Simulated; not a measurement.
**Loss of C2H6: C4H9N → C2H3N + C2H6**

Species: C4H9N (cyclobutylamine) `NC1CCC1`, singlet; C2H3N `C#CN`, singlet; C2H6 (ethane) `CC`, singlet. 

Shapes, held fixed at every level: PBE0-D4/def2-TZVP. Flexible molecules stand in one conformer, not always the lowest. Programs: an electronic-structure code. The zero-point and thermal change to 298 K, harmonic and unscaled (PBE0-D4/def2-TZVP), is -16.0 kJ/mol.

**Question.** Estimate ΔH(298 K) of this reaction.

**Answer.** The highest level, CCSD(T)/CBS estimate, gives ΔH(298 K) = +120.5 kJ/mol; the levels span +80.1 to +173.6. The column of differences is taken from that level and isn't an error. No measured value is set beside it here. The CBS estimate extrapolates MP2 from def2-TZVPP and def2-QZVPP and adds CCSD(T) − MP2 in the triple-zeta set, cores frozen.

| level | kind | ΔH(298 K) (kJ/mol) | less CCSD(T)/CBS estimate |
| --- | --- | --- | --- |
| HF/def2-SVP | Hartree–Fock | +95.2 | -25.3 |
| HF/def2-TZVPP | Hartree–Fock | +80.1 | -40.4 |
| SPW92/def2-TZVPP | LDA | +173.6 | +53.1 |
| r2SCAN0-D4/def2-TZVPP | global hybrid | +137.0 | +16.5 |
| wB97X-V/def2-TZVPP | range-separated hybrid | +140.1 | +19.6 |
| B2PLYP/def2-TZVPP | double hybrid | +95.6 | -24.9 |
| CCSD/def2-TZVPP | coupled cluster or CI | +120.2 | -0.3 |
| CCSD(T)/CBS estimate | coupled cluster or CI | +120.5 | 0.0 |

Cost: 21 of the runs behind this (inputs of 6 to 14 atoms) took 0.3 s to 3.5 min of wall time each (median 2.4 s), on 2 to 4 threads of Arm Neoverse V1 (where recorded). For example: CCSD(T)/def2-SVP single point (3 runs), 0.4 to 7 s each; PBE0-D4/def2-TZVP vibrational analysis (3 runs), 15 s to 3.1 min each. Each time covers all that its run computed. Some hosts were shared, and the program was a development build.
